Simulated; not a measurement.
Isomers of C4H8. All species are isolated molecules in the gas phase. One relaxed conformer stands for each flexible species; it need not be the lowest. Strings in code marks are SMILES.

Quantity: electronic energy of isomers of C4H8 relative to `C=C(C)C`, in kcal/mol.

A: `C1CCC1`
B: `C=CCC` (C–C–C–C torsion 120°)
C: `CC1CC1`
D: `C/C=C/C`
E: `C/C=C\C`

### Question
Rank these by electronic energy of isomers of C4H8 relative to `C=C(C)C` (lowest first), as B3LYP/cc-pVTZ // PBE0-D3(BJ)/def2-TZVP gives it.

### Answer
D (0.28 kcal/mol), E (1.56 kcal/mol), B (3.51 kcal/mol), C (10.6 kcal/mol), A (11.8 kcal/mol)
